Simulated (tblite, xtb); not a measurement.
HLi, charge -1, doublet, at the geometry of the source list (GFN-xTB shapes and energies of metal compounds can be far from the true ones) (a state made from the parent by changing its charge; the spin is typed, not shown lowest). Base run: GFN1-xTB (xtb 6.7.1).

Geometry (Å):
```xyz
2

Li     0.3827     0.1161    -0.5596
H     -0.3827    -0.1161     0.5596
```
Charge -1, spin multiplicity 2.
All else is at xtb's defaults.
Base energy -1.02867 Eh.

Programs used: tblite, xtb; a row that names a program was run with it.

Each row names what was changed in the base input (with any setting that the change needs).

```json
[
 {"change": "base", "ΔE vs base (kJ/mol)": "0.00", "SCF cycles": "8"},
 {"change": "etemp = 5000", "ΔE vs base (kJ/mol)": "-19.68", "SCF cycles": "8"},
 {"change": "gbsa = water", "ΔE vs base (kJ/mol)": "-308.0", "SCF cycles": "8"},
 {"change": "program = tblite; method = gfn1; option = (--efield, 0,0,0.1)", "ΔE vs base (kJ/mol)": "-4.47", "SCF cycles": "-"},
 {"change": "acc = 0.1", "ΔE vs base (kJ/mol)": "0.00", "SCF cycles": "9"},
 {"change": "etemp = 1000", "ΔE vs base (kJ/mol)": "0.00", "SCF cycles": "8"},
 {"change": "acc = 30", "ΔE vs base (kJ/mol)": "0.00", "SCF cycles": "7"},
 {"change": "program = tblite; method = gfn1; option = (--alpb, water)", "ΔE vs base (kJ/mol)": "-294.8", "SCF cycles": "-"},
 {"change": "program = tblite; method = gfn1; option = --grad", "ΔE vs base (kJ/mol)": "0.00", "SCF cycles": "-"},
 {"change": "program = tblite; method = gfn1; option = (--etemp, 2000)", "ΔE vs base (kJ/mol)": "-0.58", "SCF cycles": "-"}
]
```

ALPB and GBSA are two models with their own fitted parameters for each solvent, which aren't always the measured dielectric constant.
